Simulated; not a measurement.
A barrier at the coupled-cluster level

Start structure (MgNH₄Cl, singlet), relaxed at PBE0-D4/def2-TZVP:

```
7
angstrom
Mg -0.3731 0.2349 -0.7310
N 1.2425 -0.5929 -0.2490
Cl -2.1402 1.1709 -1.6306
H -0.7987 0.3134 1.5381
H -1.4405 0.6085 1.2751
H 1.5282 -0.8717 0.6774
H 1.9818 -0.8633 -0.8802
```

The step: MgNH₂Cl ([NH2][Mg][Cl]) + H₂ → MgHCl ([MgH][Cl]) + NH₃ (still joined by a long Mg–N bond); bonds formed: Mg1–H5, N2–H4; bonds broken: H4–H5; bonds weakened to dative contacts: Mg1–N2. Basis: def2-TZVPP and def2-QZVPP; cores frozen in the correlated methods. The outer core shell of Li, Na, Mg and K is correlated. The def2 sets are not built for correlating such inner shells, so the correlated values are less sure here. Extrapolation: Hartree–Fock as exp(−7.88 √X), correlation as X^−2.97. Energies below are by CCSD(T) at an estimated basis limit (MP2 extrapolated from triple and quadruple zeta, plus CCSD(T) − MP2 in triple zeta).

**Question.** What are the electronic barrier and the energy of the step, from the start structure to the end structure? (To be estimated.)

**Answer.** By the calculation: Barrier 0.667 eV; step energy -0.518 eV (downhill); reverse barrier, their difference, 1.185 eV. Barrier and step energy count from the start structure, the reverse barrier from the end structure.

The saddle point: One imaginary mode of 1051i cm⁻¹.
```json
{"pair": "Mg1–H5", "start (Å)": "2.30", "saddle (Å)": "1.94", "end (Å)": "1.71"}
{"pair": "N2–H4", "start (Å)": "2.86", "saddle (Å)": "1.44", "end (Å)": "1.01"}
{"pair": "Mg1–N2", "start (Å)": "1.88", "saddle (Å)": "1.99", "end (Å)": "2.18"}
{"pair": "H4–H5", "start (Å)": "0.75", "saddle (Å)": "0.98", "end (Å)": "3.37"}
```

Zero-point energy (harmonic, PBE0-D4): ZPE is 1.052 eV at the start and 1.073 eV at the saddle, so the barrier goes from 0.667 to 0.688 eV.

T1 diagnostic: at most 0.010. The end structure is not quite a true minimum (one mode of 48i cm⁻¹).

Labels in which every atom is bracketed show which atoms are joined, not bond orders.

For scale, one of the runs: CCSD(T)/def2-TZVPP, 161 basis functions, launched by `dft run in.yaml --threads 2 --pin off --events-out ev --progress --plain --max-ram 4352MiB`. Hardware: 2 CPU threads of an Intel Xeon, shared host. Wall time 27 s; peak host memory 1.4 GiB.
